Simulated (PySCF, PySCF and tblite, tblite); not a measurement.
# C4H6O: conformers and averaged spectra, part 2 of 3

PySCF and tblite. Atoms count from 0. The steps go on from the part before.

### 10 Single-point energy, conformer 1: PBE0/def2-TZVP

The job: settings as JSON, then the geometry in Å.

```
{"job": {"xc": "PBE0", "basis": "def2-TZVP", "kind": "sp"}, "charge": 0, "multiplicity": 1}
C      2.149315    -0.048960     0.788155
C      1.191891     0.283135     0.123110
C     -0.005625     0.628751    -0.632199
C     -1.140824    -0.366385    -0.370887
O     -1.505899    -0.416429     0.973292
H      3.013136    -0.329247     1.362291
H     -0.337869     1.639605    -0.341762
H      0.227647     0.660294    -1.709988
H     -2.030587    -0.049037    -0.936678
H     -0.841774    -1.360046    -0.760871
H     -0.713986    -0.639009     1.479572
```

Output:

```text
coarse grid: 9152 points
cycle   1  E = -230.9214947484  dE =  5.589e-01  |g| = 6.562e-01  |ddm| = 2.771e+00
cycle   2  E = -230.8534766565  dE =  6.802e-02  |g| = 9.107e-01  |ddm| = 3.377e+00
cycle   3  E = -231.0032166610  dE = -1.497e-01  |g| = 9.969e-02  |ddm| = 2.622e+00
cycle   4  E = -231.0049537049  dE = -1.737e-03  |g| = 4.042e-02  |ddm| = 1.234e-01
cycle   5  E = -231.0052113931  dE = -2.577e-04  |g| = 2.551e-02  |ddm| = 4.315e-02
cycle   6  E = -231.0053649970  dE = -1.536e-04  |g| = 3.931e-03  |ddm| = 1.750e-02
cycle   7  E = -231.0053688157  dE = -3.819e-06  |g| = 4.357e-04  |ddm| = 4.438e-03
final grid: 88272 points
cycle   8  E = -230.9965073359  dE = -5.016e-05  |g| = 7.662e-03  |ddm| = 1.141e-01
cycle   9  E = -230.9964999407  dE =  7.395e-06  |g| = 9.939e-03  |ddm| = 1.782e-02
cycle  10  E = -230.9965189448  dE = -1.900e-05  |g| = 1.384e-03  |ddm| = 1.223e-02
cycle  11  E = -230.9965192927  dE = -3.480e-07  |g| = 4.793e-04  |ddm| = 1.919e-03
cycle  12  E = -230.9965193348  dE = -4.207e-08  |g| = 2.415e-04  |ddm| = 4.157e-04
cycle  13  E = -230.9965193488  dE = -1.402e-08  |g| = 2.714e-05  |ddm| = 2.315e-04
cycle  14  E = -230.9965193490  dE = -1.523e-10  |g| = 8.609e-06  |ddm| = 4.236e-05
converged SCF energy = -230.9965193490
```

Wall time 7 s (1 thread of Arm Neoverse V2, shared host); peak memory 0.8 GiB.

In short: HOMO -7.75 eV, LUMO 0.68 eV; dipole 1.30 D.

### 11 Shieldings, conformer 2: PBE0/pcSseg-2

The job: settings as JSON, then the geometry in Å.

```
{"job": {"xc": "PBE0", "basis": "pcSseg-2", "kind": "nmr", "pop": false}, "charge": 0, "multiplicity": 1}
C      2.497178    -0.519489     0.356894
C      1.423148    -0.191130    -0.096316
C      0.111921     0.189597    -0.599217
C     -1.024561    -0.130344     0.377674
O     -2.277242     0.200216    -0.146651
H      3.454410    -0.808698     0.749185
H      0.107496     1.272256    -0.821165
H     -0.093061    -0.323220    -1.553830
H     -1.034823    -1.212992     0.575508
H     -0.825207     0.367802     1.346380
H     -2.333836     1.158672    -0.214429
```

Output:

```text
coarse grid: 9152 points
cycle   1  E = -230.9129416560  dE =  5.473e-01  |g| = 6.603e-01  |ddm| = 2.299e+00
cycle   2  E = -230.8468121587  dE =  6.613e-02  |g| = 9.037e-01  |ddm| = 1.723e+00
cycle   3  E = -230.9948874190  dE = -1.481e-01  |g| = 1.097e-01  |ddm| = 1.220e+00
cycle   4  E = -230.9969637943  dE = -2.076e-03  |g| = 4.340e-02  |ddm| = 1.177e-01
cycle   5  E = -230.9972744657  dE = -3.107e-04  |g| = 2.632e-02  |ddm| = 4.905e-02
cycle   6  E = -230.9974405653  dE = -1.661e-04  |g| = 3.591e-03  |ddm| = 2.729e-02
cycle   7  E = -230.9974437962  dE = -3.231e-06  |g| = 3.125e-04  |ddm| = 5.525e-03
final grid: 88272 points
cycle   8  E = -230.9968226878  dE = -7.744e-05  |g| = 6.989e-03  |ddm| = 5.595e-02
cycle   9  E = -230.9968162667  dE =  6.421e-06  |g| = 9.150e-03  |ddm| = 1.345e-02
cycle  10  E = -230.9968328001  dE = -1.653e-05  |g| = 1.531e-03  |ddm| = 6.745e-03
cycle  11  E = -230.9968332470  dE = -4.470e-07  |g| = 5.475e-04  |ddm| = 1.991e-03
cycle  12  E = -230.9968333057  dE = -5.865e-08  |g| = 2.521e-04  |ddm| = 5.847e-04
cycle  13  E = -230.9968333203  dE = -1.468e-08  |g| = 2.684e-05  |ddm| = 2.269e-04
cycle  14  E = -230.9968333205  dE = -1.356e-10  |g| = 9.264e-06  |ddm| = 3.361e-05
converged SCF energy = -230.9968333205

GIAO shielding tensors (ppm)
atom      isotropic    diamagn.    paramagn.     s11        s22        s33       span
  0 C      107.948     265.827    -157.879     33.608     36.408    253.829    220.221
  1 C       98.602     257.808    -159.205     -0.291      0.920    295.178    295.469
  2 C      156.314     244.308     -87.995    133.658    156.736    178.547     44.888
  3 C      117.010     239.210    -122.200     84.220    105.502    161.307     77.088
  4 O      285.433     377.913     -92.480    256.519    283.369    316.409     59.890
  5 H       29.588      32.863      -3.275     24.584     24.650     39.531     14.947
  6 H       29.127      30.012      -0.885     24.763     29.119     33.499      8.736
  7 H       28.705      28.912      -0.207     24.527     28.356     33.231      8.704
  8 H       27.685      28.945      -1.261     23.506     28.736     30.812      7.306
  9 H       27.519      30.133      -2.614     22.925     28.501     31.131      8.205
 10 H       31.159      30.665       0.494     22.600     28.424     42.452     19.853
```

It took 25 s on 1 thread of Arm Neoverse V2, shared host; peak memory 1.3 GiB.

Key values: HOMO -7.71 eV, LUMO 0.27 eV; dipole 1.33 D.

### 12 Single-point energy, conformer 2: PBE0/def2-TZVP

Changed since step 11:

```diff
@@ -1,2 +1,2 @@
-{"job": {"xc": "PBE0", "basis": "pcSseg-2", "kind": "nmr", "pop": false}, "charge": 0, "multiplicity": 1}
+{"job": {"xc": "PBE0", "basis": "def2-TZVP", "kind": "sp"}, "charge": 0, "multiplicity": 1}
 C      2.497178    -0.519489     0.356894
```

Output:

```text
coarse grid: 9152 points
cycle   1  E = -230.9196355094  dE =  5.535e-01  |g| = 6.547e-01  |ddm| = 2.992e+00
cycle   2  E = -230.8571582720  dE =  6.248e-02  |g| = 8.954e-01  |ddm| = 5.180e+00
cycle   3  E = -231.0010189675  dE = -1.439e-01  |g| = 1.050e-01  |ddm| = 4.110e+00
cycle   4  E = -231.0028967812  dE = -1.878e-03  |g| = 4.594e-02  |ddm| = 1.621e-01
cycle   5  E = -231.0032556196  dE = -3.588e-04  |g| = 2.680e-02  |ddm| = 4.363e-02
cycle   6  E = -231.0034281379  dE = -1.725e-04  |g| = 3.092e-03  |ddm| = 2.262e-02
cycle   7  E = -231.0034305268  dE = -2.389e-06  |g| = 2.628e-04  |ddm| = 4.020e-03
final grid: 88272 points
cycle   8  E = -230.9943832919  dE = -5.004e-05  |g| = 7.367e-03  |ddm| = 1.155e-01
cycle   9  E = -230.9943759278  dE =  7.364e-06  |g| = 9.669e-03  |ddm| = 1.896e-02
cycle  10  E = -230.9943939306  dE = -1.800e-05  |g| = 1.519e-03  |ddm| = 1.530e-02
cycle  11  E = -230.9943943640  dE = -4.334e-07  |g| = 5.346e-04  |ddm| = 2.554e-03
cycle  12  E = -230.9943944214  dE = -5.737e-08  |g| = 2.269e-04  |ddm| = 5.441e-04
cycle  13  E = -230.9943944335  dE = -1.218e-08  |g| = 2.463e-05  |ddm| = 3.900e-04
cycle  14  E = -230.9943944337  dE = -1.213e-10  |g| = 8.795e-06  |ddm| = 4.216e-05
converged SCF energy = -230.9943944337
```

Run time: 6.6 s. Hardware: 1 thread of Arm Neoverse V2, shared host; peak memory 0.78 GiB.

Key values: HOMO -7.67 eV, LUMO 0.71 eV; dipole 1.34 D.

### 13 Shieldings, conformer 3: PBE0/pcSseg-2

The job: settings as JSON, then the geometry in Å.

```
{"job": {"xc": "PBE0", "basis": "pcSseg-2", "kind": "nmr", "pop": false}, "charge": 0, "multiplicity": 1}
C      2.386368     0.337135     0.273249
C      1.267752    -0.122990     0.323986
C     -0.078015    -0.677790     0.372321
C     -1.055295    -0.037545    -0.616692
O     -1.191444     1.341098    -0.457363
H      3.377909     0.747713     0.227511
H     -0.036452    -1.764084     0.179662
H     -0.476164    -0.572372     1.398786
H     -0.690856    -0.198640    -1.643218
H     -2.025490    -0.568517    -0.530569
H     -1.472888     1.518661     0.446365
```

Output:

```text
coarse grid: 9152 points
cycle   1  E = -230.9060437788  dE =  5.567e-01  |g| = 6.748e-01  |ddm| = 2.299e+00
cycle   2  E = -230.8264684151  dE =  7.958e-02  |g| = 9.474e-01  |ddm| = 1.406e+00
cycle   3  E = -230.9933061261  dE = -1.668e-01  |g| = 1.038e-01  |ddm| = 9.156e-01
cycle   4  E = -230.9951619173  dE = -1.856e-03  |g| = 3.891e-02  |ddm| = 1.140e-01
cycle   5  E = -230.9953971820  dE = -2.353e-04  |g| = 2.500e-02  |ddm| = 4.661e-02
cycle   6  E = -230.9955434090  dE = -1.462e-04  |g| = 4.625e-03  |ddm| = 2.479e-02
cycle   7  E = -230.9955487598  dE = -5.351e-06  |g| = 3.494e-04  |ddm| = 6.231e-03
final grid: 88272 points
cycle   8  E = -230.9949547405  dE = -7.609e-05  |g| = 7.253e-03  |ddm| = 7.134e-02
cycle   9  E = -230.9949485884  dE =  6.152e-06  |g| = 9.326e-03  |ddm| = 1.428e-02
cycle  10  E = -230.9949656640  dE = -1.708e-05  |g| = 1.403e-03  |ddm| = 6.944e-03
cycle  11  E = -230.9949660392  dE = -3.752e-07  |g| = 5.104e-04  |ddm| = 1.812e-03
cycle  12  E = -230.9949660864  dE = -4.721e-08  |g| = 2.665e-04  |ddm| = 5.659e-04
cycle  13  E = -230.9949661030  dE = -1.664e-08  |g| = 2.782e-05  |ddm| = 2.017e-04
cycle  14  E = -230.9949661032  dE = -1.442e-10  |g| = 9.101e-06  |ddm| = 3.191e-05
converged SCF energy = -230.9949661032

GIAO shielding tensors (ppm)
atom      isotropic    diamagn.    paramagn.     s11        s22        s33       span
  0 C      107.733     266.219    -158.486     31.305     37.397    254.498    223.193
  1 C       96.536     257.532    -160.996     -5.090      1.882    292.816    297.906
  2 C      156.181     244.794     -88.613    142.597    153.923    172.025     29.428
  3 C      118.224     235.705    -117.481     92.053    110.056    152.564     60.510
  4 O      288.891     380.920     -92.029    242.028    280.658    343.987    101.959
  5 H       29.550      33.038      -3.488     24.493     24.663     39.494     15.001
  6 H       28.846      28.376       0.469     23.906     27.864     34.767     10.861
  7 H       28.980      29.788      -0.808     24.512     28.203     34.225      9.713
  8 H       27.646      28.421      -0.775     23.639     27.287     32.014      8.375
  9 H       27.523      28.203      -0.680     22.552     27.489     32.528      9.976
 10 H       31.561      31.179       0.382     23.573     28.347     42.763     19.189
```

It took 25 s on 1 thread of Arm Neoverse V2, shared host; peak memory 1.1 GiB.

Key values: HOMO -7.64 eV, LUMO 0.20 eV; dipole 1.90 D.

### 14 Single-point energy, conformer 3: PBE0/def2-TZVP

Changed since step 13:

```diff
@@ -1,2 +1,2 @@
-{"job": {"xc": "PBE0", "basis": "pcSseg-2", "kind": "nmr", "pop": false}, "charge": 0, "multiplicity": 1}
+{"job": {"xc": "PBE0", "basis": "def2-TZVP", "kind": "sp"}, "charge": 0, "multiplicity": 1}
 C      2.386368     0.337135     0.273249
```

Output:

```text
coarse grid: 9152 points
cycle   1  E = -230.9127619539  dE =  5.628e-01  |g| = 6.691e-01  |ddm| = 3.017e+00
cycle   2  E = -230.8370524594  dE =  7.571e-02  |g| = 9.389e-01  |ddm| = 2.145e+00
cycle   3  E = -230.9994094871  dE = -1.624e-01  |g| = 9.896e-02  |ddm| = 1.442e+00
cycle   4  E = -231.0010729834  dE = -1.663e-03  |g| = 4.189e-02  |ddm| = 1.137e-01
cycle   5  E = -231.0013555369  dE = -2.826e-04  |g| = 2.579e-02  |ddm| = 4.222e-02
cycle   6  E = -231.0015125274  dE = -1.570e-04  |g| = 4.020e-03  |ddm| = 1.636e-02
cycle   7  E = -231.0015165601  dE = -4.033e-06  |g| = 3.528e-04  |ddm| = 4.265e-03
final grid: 88272 points
cycle   8  E = -230.9925390541  dE = -4.814e-05  |g| = 7.666e-03  |ddm| = 1.290e-01
cycle   9  E = -230.9925318022  dE =  7.252e-06  |g| = 9.908e-03  |ddm| = 1.487e-02
cycle  10  E = -230.9925505586  dE = -1.876e-05  |g| = 1.398e-03  |ddm| = 8.800e-03
cycle  11  E = -230.9925509269  dE = -3.683e-07  |g| = 4.860e-04  |ddm| = 1.540e-03
cycle  12  E = -230.9925509703  dE = -4.335e-08  |g| = 2.440e-04  |ddm| = 4.382e-04
cycle  13  E = -230.9925509845  dE = -1.427e-08  |g| = 2.540e-05  |ddm| = 1.891e-04
cycle  14  E = -230.9925509847  dE = -1.276e-10  |g| = 8.691e-06  |ddm| = 3.468e-05
converged SCF energy = -230.9925509847
```

Wall time 6.7 s (1 thread of Arm Neoverse V2, shared host); peak memory 0.8 GiB.

Key values: HOMO -7.60 eV, LUMO 0.58 eV; dipole 1.88 D.

### 15 Shieldings, conformer 4: PBE0/pcSseg-2

The job: settings as JSON, then the geometry in Å.

```
{"job": {"xc": "PBE0", "basis": "pcSseg-2", "kind": "nmr", "pop": false}, "charge": 0, "multiplicity": 1}
C      2.584730    -0.156022    -0.288612
C      1.453591     0.253724    -0.149097
C      0.084752     0.718246     0.018129
C     -0.918097    -0.418501     0.158044
O     -2.186281     0.159459     0.293202
H      3.590504    -0.512070    -0.414021
H      0.009414     1.364714     0.908743
H     -0.211435     1.341531    -0.842435
H     -0.847534    -1.072915    -0.733278
H     -0.641367    -1.035989     1.035316
H     -2.831834    -0.543779     0.409238
```

Output:

```text
coarse grid: 9152 points
cycle   1  E = -230.9132618374  dE =  5.526e-01  |g| = 6.601e-01  |ddm| = 2.300e+00
cycle   2  E = -230.8467926819  dE =  6.647e-02  |g| = 9.043e-01  |ddm| = 1.741e+00
cycle   3  E = -230.9952791867  dE = -1.485e-01  |g| = 1.015e-01  |ddm| = 1.239e+00
cycle   4  E = -230.9971449889  dE = -1.866e-03  |g| = 3.162e-02  |ddm| = 1.144e-01
cycle   5  E = -230.9973175080  dE = -1.725e-04  |g| = 1.892e-02  |ddm| = 4.365e-02
cycle   6  E = -230.9973996560  dE = -8.215e-05  |g| = 4.549e-03  |ddm| = 1.903e-02
cycle   7  E = -230.9974048242  dE = -5.168e-06  |g| = 3.606e-04  |ddm| = 5.769e-03
final grid: 88272 points
cycle   8  E = -230.9969138988  dE = -7.851e-05  |g| = 7.099e-03  |ddm| = 7.508e-02
cycle   9  E = -230.9969076791  dE =  6.220e-06  |g| = 9.176e-03  |ddm| = 1.433e-02
cycle  10  E = -230.9969243593  dE = -1.668e-05  |g| = 1.527e-03  |ddm| = 6.995e-03
cycle  11  E = -230.9969248111  dE = -4.518e-07  |g| = 5.331e-04  |ddm| = 2.021e-03
cycle  12  E = -230.9969248666  dE = -5.553e-08  |g| = 2.471e-04  |ddm| = 5.876e-04
cycle  13  E = -230.9969248806  dE = -1.399e-08  |g| = 2.910e-05  |ddm| = 2.126e-04
cycle  14  E = -230.9969248807  dE = -1.597e-10  |g| = 9.440e-06  |ddm| = 3.515e-05
converged SCF energy = -230.9969248807

GIAO shielding tensors (ppm)
atom      isotropic    diamagn.    paramagn.     s11        s22        s33       span
  0 C      108.684     266.075    -157.392     33.330     37.395    255.327    221.997
  1 C       97.424     256.686    -159.261     -1.971     -0.900    295.144    297.115
  2 C      160.044     243.086     -83.042    139.558    160.980    179.595     40.037
  3 C      117.298     238.753    -121.455     92.397     98.128    161.370     68.973
  4 O      298.586     379.812     -81.225    258.286    259.676    377.796    119.510
  5 H       29.638      32.883      -3.245     24.609     24.657     39.648     15.039
  6 H       28.776      28.061       0.715     24.232     28.427     33.671      9.439
  7 H       28.782      28.195       0.587     24.226     28.480     33.640      9.414
  8 H       27.502      30.135      -2.634     23.192     28.201     31.113      7.921
  9 H       27.501      30.090      -2.590     23.234     28.187     31.081      7.847
 10 H       30.950      29.846       1.104     21.176     27.069     44.606     23.431
```

Run time: 23 s. Hardware: 1 thread of Arm Neoverse V2, shared host; peak memory 1.1 GiB.

In short: HOMO -7.74 eV, LUMO 0.43 eV; dipole 1.50 D.

### 16 Single-point energy, conformer 4: PBE0/def2-TZVP

Changed since step 15:

```diff
@@ -1,2 +1,2 @@
-{"job": {"xc": "PBE0", "basis": "pcSseg-2", "kind": "nmr", "pop": false}, "charge": 0, "multiplicity": 1}
+{"job": {"xc": "PBE0", "basis": "def2-TZVP", "kind": "sp"}, "charge": 0, "multiplicity": 1}
 C      2.584730    -0.156022    -0.288612
```

Output:

```text
coarse grid: 9152 points
cycle   1  E = -230.9199362181  dE =  5.589e-01  |g| = 6.548e-01  |ddm| = 3.132e+00
cycle   2  E = -230.8568804013  dE =  6.306e-02  |g| = 8.969e-01  |ddm| = 6.186e+00
cycle   3  E = -231.0014556187  dE = -1.446e-01  |g| = 9.621e-02  |ddm| = 4.913e+00
cycle   4  E = -231.0031396678  dE = -1.684e-03  |g| = 3.363e-02  |ddm| = 1.801e-01
cycle   5  E = -231.0033325051  dE = -1.928e-04  |g| = 1.993e-02  |ddm| = 4.244e-02
cycle   6  E = -231.0034257222  dE = -9.322e-05  |g| = 3.820e-03  |ddm| = 1.461e-02
cycle   7  E = -231.0034293522  dE = -3.630e-06  |g| = 3.114e-04  |ddm| = 3.472e-03
final grid: 88272 points
cycle   8  E = -230.9944679129  dE = -5.004e-05  |g| = 7.518e-03  |ddm| = 1.161e-01
cycle   9  E = -230.9944606284  dE =  7.284e-06  |g| = 9.766e-03  |ddm| = 2.610e-02
cycle  10  E = -230.9944790110  dE = -1.838e-05  |g| = 1.515e-03  |ddm| = 1.903e-02
cycle  11  E = -230.9944794484  dE = -4.374e-07  |g| = 5.229e-04  |ddm| = 2.878e-03
cycle  12  E = -230.9944795032  dE = -5.482e-08  |g| = 2.233e-04  |ddm| = 6.735e-04
cycle  13  E = -230.9944795149  dE = -1.169e-08  |g| = 2.713e-05  |ddm| = 4.115e-04
cycle  14  E = -230.9944795150  dE = -1.482e-10  |g| = 9.034e-06  |ddm| = 6.496e-05
converged SCF energy = -230.9944795150
```

Run time: 6.6 s. Hardware: 1 thread of Arm Neoverse V2, shared host; peak memory 0.78 GiB.

Key values: HOMO -7.71 eV, LUMO 0.96 eV; dipole 1.51 D.

### 17 Shieldings, conformer 5: PBE0/pcSseg-2

The job: settings as JSON, then the geometry in Å.

```
{"job": {"xc": "PBE0", "basis": "pcSseg-2", "kind": "nmr", "pop": false}, "charge": 0, "multiplicity": 1}
C      2.412829     0.031004     0.601724
C      1.390855    -0.065553    -0.040226
C      0.157671    -0.199076    -0.804893
C     -1.103044    -0.169706     0.047724
O     -1.224658     1.098873     0.623294
H      3.319375     0.123771     1.169811
H      0.095664     0.618591    -1.543042
H      0.181268    -1.141305    -1.377990
H     -1.966207    -0.409753    -0.606356
H     -1.038433    -0.968945     0.810964
H     -1.860349     1.051113     1.342323
```

Output:

```text
coarse grid: 9152 points
cycle   1  E = -230.9059537650  dE =  5.606e-01  |g| = 6.755e-01  |ddm| = 2.308e+00
cycle   2  E = -230.8254255601  dE =  8.053e-02  |g| = 9.502e-01  |ddm| = 1.659e+00
cycle   3  E = -230.9936455001  dE = -1.682e-01  |g| = 9.677e-02  |ddm| = 1.133e+00
cycle   4  E = -230.9953292880  dE = -1.684e-03  |g| = 2.739e-02  |ddm| = 1.159e-01
cycle   5  E = -230.9955160791  dE = -1.868e-04  |g| = 4.737e-03  |ddm| = 4.829e-02
cycle   6  E = -230.9955196048  dE = -3.526e-06  |g| = 2.713e-03  |ddm| = 8.329e-03
final grid: 88272 points
cycle   7  E = -230.9950158737  dE = -6.956e-05  |g| = 8.487e-03  |ddm| = 5.867e-02
cycle   8  E = -230.9949856750  dE =  3.020e-05  |g| = 1.423e-02  |ddm| = 2.040e-02
cycle   9  E = -230.9950300797  dE = -4.440e-05  |g| = 2.759e-03  |ddm| = 1.288e-02
cycle  10  E = -230.9950319663  dE = -1.887e-06  |g| = 4.217e-04  |ddm| = 2.212e-03
cycle  11  E = -230.9950319938  dE = -2.744e-08  |g| = 2.047e-04  |ddm| = 5.789e-04
cycle  12  E = -230.9950320019  dE = -8.141e-09  |g| = 2.852e-05  |ddm| = 2.093e-04
cycle  13  E = -230.9950320021  dE = -1.435e-10  |g| = 8.884e-06  |ddm| = 3.248e-05
converged SCF energy = -230.9950320021

GIAO shielding tensors (ppm)
atom      isotropic    diamagn.    paramagn.     s11        s22        s33       span
  0 C      109.294     266.037    -156.743     33.375     39.152    255.355    221.980
  1 C       94.921     256.328    -161.407     -7.942     -0.436    293.142    301.084
  2 C      159.455     242.864     -83.410    146.310    159.651    172.402     26.092
  3 C      118.115     235.735    -117.620     95.981    106.466    151.897     55.916
  4 O      302.405     382.964     -80.559    253.336    279.721    374.158    120.822
  5 H       29.636      32.934      -3.298     24.559     24.728     39.620     15.060
  6 H       28.674      27.894       0.780     24.244     27.680     34.098      9.854
  7 H       29.031      27.744       1.287     23.779     28.140     35.175     11.396
  8 H       27.509      27.969      -0.460     22.691     27.314     32.521      9.830
  9 H       27.479      29.812      -2.333     23.532     26.907     31.999      8.467
 10 H       30.821      30.746       0.075     21.283     26.743     44.436     23.153
```

It took 24 s on 1 thread of Arm Neoverse V2, shared host; peak memory 1.1 GiB.

This run: HOMO -7.59 eV, LUMO 0.35 eV; dipole 1.97 D.

### 18 Single-point energy, conformer 5: PBE0/def2-TZVP

Changed since step 17:

```diff
@@ -1,2 +1,2 @@
-{"job": {"xc": "PBE0", "basis": "pcSseg-2", "kind": "nmr", "pop": false}, "charge": 0, "multiplicity": 1}
+{"job": {"xc": "PBE0", "basis": "def2-TZVP", "kind": "sp"}, "charge": 0, "multiplicity": 1}
 C      2.412829     0.031004     0.601724
```

Output:

```text
coarse grid: 9152 points
cycle   1  E = -230.9126460797  dE =  5.668e-01  |g| = 6.702e-01  |ddm| = 2.912e+00
cycle   2  E = -230.8362399381  dE =  7.641e-02  |g| = 9.413e-01  |ddm| = 2.397e+00
cycle   3  E = -230.9997751062  dE = -1.635e-01  |g| = 9.109e-02  |ddm| = 1.846e+00
cycle   4  E = -231.0012913010  dE = -1.516e-03  |g| = 2.850e-02  |ddm| = 1.232e-01
cycle   5  E = -231.0014910943  dE = -1.998e-04  |g| = 4.038e-03  |ddm| = 3.834e-02
cycle   6  E = -231.0014947053  dE = -3.611e-06  |g| = 1.025e-03  |ddm| = 7.767e-03
final grid: 88272 points
cycle   7  E = -230.9925228499  dE = -4.475e-05  |g| = 7.833e-03  |ddm| = 1.041e-01
cycle   8  E = -230.9925086098  dE =  1.424e-05  |g| = 1.122e-02  |ddm| = 1.786e-02
cycle   9  E = -230.9925344401  dE = -2.583e-05  |g| = 2.484e-03  |ddm| = 1.079e-02
cycle  10  E = -230.9925359057  dE = -1.466e-06  |g| = 4.911e-04  |ddm| = 1.610e-03
cycle  11  E = -230.9925359511  dE = -4.544e-08  |g| = 1.863e-04  |ddm| = 6.443e-04
cycle  12  E = -230.9925359583  dE = -7.134e-09  |g| = 2.634e-05  |ddm| = 1.916e-04
cycle  13  E = -230.9925359584  dE = -1.319e-10  |g| = 8.572e-06  |ddm| = 3.554e-05
converged SCF energy = -230.9925359584
```

It took 6.3 s on 1 thread of Arm Neoverse V2, shared host; peak memory 0.79 GiB.

This run: HOMO -7.56 eV, LUMO 0.78 eV; dipole 1.96 D.

[end of part 2 of 3]
